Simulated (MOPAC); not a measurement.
# BSiH5 (boranylsilane): MNDOD (COSMO acetone)

Wanted: a geometry optimisation of BSiH5 (boranylsilane). 

Program for the calculation: MOPAC 23.2.5.

**1. The system as given**

The species is BSiH5 (7 atoms), meant as a singlet with charge 0. SMILES: `B[SiH3]`. The shape is that of a PBE0-D4/def2-TZVP optimisation. The run starts from this shape.

Bond lengths: B1–Si2 2.010 Å, B1–H3 1.196 Å, B1–H4 1.195 Å, Si2–H5 1.492 Å, Si2–H6 1.492 Å, Si2–H7 1.487 Å. Angles: B1–Si2–H5 108.8°, B1–Si2–H6 108.8°, B1–Si2–H7 115.1°, Si2–B1–H3 118.9°, Si2–B1–H4 123.6°, H5–Si2–H6 107.3°, H5–Si2–H7 108.3°, H6–Si2–H7 108.3°, H3–B1–H4 117.5°.

**2. A geometry optimisation at MNDOD (COSMO acetone)**

Contents of mol.sdf:

```

     RDKit          3D

  7  6  0  0  0  0  0  0  0  0999 V2000
   -0.0432   -1.1890    0.2043 B   0  0  0  0  0  0  0  0  0  0  0  0
    0.0891    0.7853   -0.1485 Si  0  0  0  0  0  4  0  0  0  0  0  0
   -1.1260   -1.6906    0.2901 H   0  0  0  0  0  0  0  0  0  0  0  0
    0.9064   -1.9025    0.3354 H   0  0  0  0  0  0  0  0  0  0  0  0
   -0.6160    1.0934   -1.4272 H   0  0  0  0  0  0  0  0  0  0  0  0
   -0.6236    1.5167    0.9396 H   0  0  0  0  0  0  0  0  0  0  0  0
    1.4745    1.3188   -0.2395 H   0  0  0  0  0  0  0  0  0  0  0  0
  2  1  1  0
  3  1  1  0
  4  1  1  0
  5  2  1  0
  6  2  1  0
  7  2  1  0
M  END
$$$$
```

Contents of job.mop:

```
MNDOD GNORM=0.1 CYCLES=200 EPS=20.5 THREADS=1 AUX(PRECISION=6)


B  -0.04320 1 -1.18900 1  0.20430 1
Si  0.08910 1  0.78530 1 -0.14850 1
H  -1.12600 1 -1.69060 1  0.29010 1
H   0.90640 1 -1.90250 1  0.33540 1
H  -0.61600 1  1.09340 1 -1.42720 1
H  -0.62360 1  1.51670 1  0.93960 1
H   1.47450 1  1.31880 1 -0.23950 1
```

Run with:

```
$ obabel mol.sdf -omop -xk "MNDOD GNORM=0.1 CYCLES=200 EPS=20.5 THREADS=1 AUX(PRECISION=6)" -O job.mop
$ mopac job.mop
```

job.out:

```text
MOPAC v23.2.5
MNDOD CALCULATION RESULTS
[...]
 *  GNORM      - EXIT WHEN GRADIENT NORM DROPS BELOW 0.100
[...]
           Empirical Formula: H5 B Si  =     7 atoms
      MOLECULAR POINT GROUP   :   Cs
[...]
 CYCLE:     1 TIME:   0.004 TIME LEFT:  2.00D  GRAD.:    66.758 HEAT:  27.36415
[...]
 CYCLE:    31 TIME:   0.004 TIME LEFT:  2.00D  GRAD.:     1.097 HEAT:  21.37193
[...]
     SCF FIELD WAS ACHIEVED
[...]
          FINAL HEAT OF FORMATION =         21.37193 KCAL/MOL =      89.42014 KJ/MOL
          VAN DER WAALS AREA      =         98.54 SQUARE ANGSTROMS
          DIELECTRIC ENERGY       =         -0.10740 EV
          COSMO AREA              =         98.54 SQUARE ANGSTROMS
          COSMO VOLUME            =         84.77 CUBIC ANGSTROMS
          GRADIENT NORM           =          1.09729          =       0.41474 PER ATOM
          IONIZATION POTENTIAL    =         12.113074 EV
          HOMO LUMO ENERGIES (EV) =        -12.113 -0.309
          NO. OF FILLED LEVELS    =          6
          MOLECULAR WEIGHT        =         43.9350         POINT GROUP:  C1
[...]
                             CARTESIAN COORDINATES
   1    B       -0.043820262    -1.129530331     0.193722238
   2   Si        0.077498011     0.765664256    -0.148552308
   3    H       -1.060076945    -1.697847737     0.191006382
   4    H        0.865710949    -1.814320182     0.432291041
   5    H       -0.607165224     1.080116412    -1.348166313
   6    H       -0.530720096     1.449912993     0.933223077
   7    H        1.410826818     1.226831051    -0.275036467
           Empirical Formula: H5 B Si  =     7 atoms
      MOLECULAR POINT GROUP   :   C1
[...]
              NET ATOMIC CHARGES AND DIPOLE CONTRIBUTIONS
  ATOM NO.   TYPE          CHARGE      No. of ELECS.   s-Pop       p-Pop       d-Pop
    1          B          -0.071740        3.0717     1.35082     1.72092
    2         Si           1.116394        2.8836     1.00075     1.72396     0.15889
    3          H          -0.067282        1.0673     1.06728
    4          H          -0.067761        1.0678     1.06776
    5          H          -0.303010        1.3030     1.30301
    6          H          -0.301000        1.3010     1.30100
    7          H          -0.305601        1.3056     1.30560
 DIPOLE           X         Y         Z       TOTAL
 POINT-CHG.     0.072     0.165    -0.049     0.186
 HYBRID        -0.053    -0.651     0.118     0.664
 SUM            0.019    -0.486     0.068     0.491
[...]
 * JOB ENDED NORMALLY *
[...]
```

It took 0.14 s on 1 thread of Intel Xeon Platinum 8488C (Sapphire Rapids), shared host.

Steps, from the record of the run:

```tsv
step	energy from the first frame kept (eV)	largest force (eV/Å)
0	0.0000	1.3929
2	-0.2314	0.6865
4	-0.2530	0.4157
6	-0.2591	0.0984
8	-0.2598	0.0428
10	-0.2602	0.0177
12	-0.2602	0.0196
14	-0.2602	0.0120
16	-0.2604	0.0081
18	-0.2601	0.0026
20	-0.2601	0.0026
22	-0.2599	0.0039
24	-0.2596	0.0550
26	-0.2600	0.0078
28	-0.2597	0.0495
30	-0.2598	0.0264
```

After the run. Bond lengths: B1–Si2 1.930 Å, B1–H3 1.164 Å, B1–H4 1.163 Å, Si2–H5 1.417 Å, Si2–H6 1.417 Å, Si2–H7 1.416 Å. Angles: B1–Si2–H5 109.7°, B1–Si2–H6 108.2°, B1–Si2–H7 113.3°, Si2–B1–H3 122.3°, Si2–B1–H4 124.4°, H5–Si2–H6 109.4°, H5–Si2–H7 107.9°, H6–Si2–H7 108.4°, H3–B1–H4 113.3°.

**3. Summary of results**

Level: MNDOD (COSMO acetone).

| quantity | value |
| --- | --- |
| dipole moment | 0.49 D |
| HOMO energy | -12.11 eV |
| LUMO energy | -0.31 eV |
| HOMO–LUMO gap | 11.80 eV |
| heat of formation | 21.4 kcal/mol |

What this shows: At the final geometry: Bond lengths: B1–Si2 1.930 Å, B1–H3 1.164 Å, B1–H4 1.163 Å, Si2–H5 1.417 Å, Si2–H6 1.417 Å, Si2–H7 1.416 Å. Angles: B1–Si2–H5 109.7°, B1–Si2–H6 108.2°, B1–Si2–H7 113.3°, Si2–B1–H3 122.3°, Si2–B1–H4 124.4°, H5–Si2–H6 109.4°, H5–Si2–H7 107.9°, H6–Si2–H7 108.4°, H3–B1–H4 113.3°. The optimisation stopped short of its gradient threshold. The optimisation took 30 steps and changed the energy by -0.260 eV.
